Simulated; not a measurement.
# [OH···H···O], triplet in cc-pVDZ: errors against UCCSDT(Q)

Geometry: a point of a hydrogen-transfer path between rigid fragments, not a stationary point.

```yaml
atoms:
  - { symbol: O, position_ang: [-1.2064, -0.0275, 0.0000] }
  - { symbol: H, position_ang: [-1.4557, 0.8991, 0.0000] }
  - { symbol: H, position_ang: [-0.0864, -0.0275, 0.0000] }
  - { symbol: O, position_ang: [1.3036, -0.0275, 0.0000] }
```

Basis cc-pVDZ. Only valence electrons are correlated (noble-gas cores frozen), which leaves 14 electrons in 36 orbitals. R marks a restricted (for open shells ROHF) determinant, U an unrestricted one. Active spaces: pair = (4e, 4o) about the gap; valence = (14e, 10o) chosen from the atoms' valence shells.

Full CI isn't at hand for all of this; UCCSDT(Q) serves as the reference, and is uncertain by about the last step of the cluster series. The frozen core follows each run's orbitals, which can shift R against U totals by a few meV.

Coupled cluster chose its determinant by trial CCSD, here up to 0.20 eV above the lowest Hartree–Fock solution of its kind, and MP2 stands on that determinant too.

- UHF ⟨S²⟩: 2.008
- ⟨S²⟩ of the determinant under UCCSD: 2.025
- T1 diagnostic (RCCSD): 0.0674
- largest doubles amplitude (RCCSD): 0.038
- T1 diagnostic (UCCSD): 0.0190

Question: From what is known of these methods and the diagnostics, rank them by the size of their error in total energy against UCCSDT(Q) in cc-pVDZ, smallest first (an estimate: the text doesn't fix the numbers).
A. CASSCF (valence space)
B. UMP2
C. UCCSDT
D. MRCISD+Q (pair space)
E. MRCISD+Q (valence space)

Answer: C (2.1 kJ/mol), E (6.6 kJ/mol), D (12.1 kJ/mol), B (87.7 kJ/mol), A (773.7 kJ/mol).

All errors are against UCCSDT(Q) in cc-pVDZ. T1 is large (0.067) while the doubles stay small, which points to orbital relaxation. Within each family the higher level lies nearer, as is usual though not guaranteed.

Natural occupations of CASSCF (valence space) about the gap: 1.998 1.977 1.963 1.003 1.000 0.037 0.024; effectively unpaired electrons, Σ n²(2−n)², 2.01.

Time and hardware: 20 timed runs behind this (inputs of 4 atoms) took 0.45 to 48 s of wall time each (median 5.5 s), on one thread of Arm Neoverse V2. For example: CCSD(T)/cc-pVDZ (2 runs), 7.5 to 11 s each; CCSDT(Q)/cc-pVDZ (2 runs), 44 to 48 s each. Launch command: `dft run in.yaml --threads 1 --pin off --events-out ev --progress --plain --max-ram 2393MiB`. The times give a sense of scale, and aren't a controlled comparison. The hosts were shared, so the times are rough. The program was a development build.
